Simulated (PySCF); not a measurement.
## Structure from NMR data

An unknown has the formula C4H2N2. Its calculated NMR data are:

1H NMR (400 MHz, computed): δ 6.08 (s, 2H).

13C{1H} NMR (computed): δ 126.0 (CH, 2C), 119.3 (C, 2C).

- geometry from GFN2-xTB
- σ from GIAO-PBE0/pcSseg-1
- code: PySCF
- gas phase, non-relativistic Hamiltonian, rapidly exchanging positions averaged, one computed conformer

Shifts are taken against calculated references (same method and geometry level): TMS for 1H, 13C.

Deduce the structure.

Results:


1. Rings plus π bonds: 5 (no ring in the answer).
2. 2 carbon signals for 4 carbons: some carbons are equivalent by symmetry or fast rotation.
3. Carbon types of the structure: 2 × C, 2 × CH, which accounts for all hydrogens.
4. δC 126.0: alkene CH; the olefinic region.
5. δC 119.3: nitrile carbon; typical of a nitrile.
6. δH 6.08: hydrogen on an alkene CH; olefinic region.

Structure: maleonitrile (C(/C#N)=C/C#N).

The shifts were computed for this structure.

Shifts are as computed. Against solution values, carbons near 30 ppm lie about +3 ppm off and those near 130 ppm about +5 ppm. Of 246 compounds with measured shifts, 49 miss one by over three times the rms of a fit or turn the order of signals round; such compounds aren't used in these exercises.

The PBE0/pcSseg-1 NMR shielding run behind this (8 atoms in its input) took 7.3 s of wall time on one thread of Intel Xeon at 2.3 GHz, with a peak memory of 0.54 GiB. The host was shared with other jobs.
